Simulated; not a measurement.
in.yaml

```yaml
crystal:
  periodic: [false, false, false]
  atoms:
    - {symbol: N, position_ang: [0.000000, 0.000000, -1.948900]}
    - {symbol: Ga, position_ang: [0.000000, 0.000000, -0.112500]}
    - {symbol: P, position_ang: [0.000000, 0.000000, 2.061400]}
basis:
  gaussian: {orbitals: cc-pVDZ}
total_charge: 1
magnetization: {spin_polarized: false, initial_magnetization: 4}
correlation: {method: mp2, frozen_orbitals: {"N": 9}}
```

```sh
$ dft run in.yaml --threads 1 --pin off --events-out ev --progress --plain --max-ram 2393MiB
```

One thing in this input was set wrong on purpose, beside settings that are merely unusual. What is the gravest fault, and what does the program do?

Wrong frozen-orbital counts. How the run ends: refused.
```
Error: "frozen_orbitals" has no count for Ga
```

Cost: the MP2/cc-pVDZ run behind this (3 atoms in its input) lasted 0.09 s of wall time on one thread of AMD EPYC 7R43. The host was shared with other jobs. The program was a development build.
